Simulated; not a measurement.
C4H8, SMILES `[CH2]CC[CH2]` (charge 0, multiplicity 3).

Cartesian coordinates (Å):
```xyz
12

C      1.8985     0.0626    -0.4017
C      0.6264    -0.1863     0.3196
C     -0.6264     0.1852    -0.4924
C     -1.8985    -0.0612     0.2298
H      2.7845    -0.5214    -0.1960
H      1.9976     0.9136    -1.0632
H      0.6029     0.3895     1.2587
H      0.5645    -1.2360     0.6250
H     -0.6041    -0.3913    -1.4312
H     -0.5638     1.2345    -0.7996
H     -2.7887     0.5111     0.0096
H     -1.9929    -0.9004     0.9069
```
Charge 0, spin multiplicity 3.

Question: Give the natural occupations of the active orbitals, the CASSCF energy and the corrected energy for frozen-core SC-NEVPT2@CASSCF(6e,6o)/cc-pVTZ // B3LYP-D3(BJ)/def2-TZVP.

Answer: 
```yaml
natural_occupations: 1.98, 1.98, 1.00, 1.00, 0.02, 0.02
CASSCF energy: -156.1170 Ha
corrected_energy: -156.7236 Ha
```
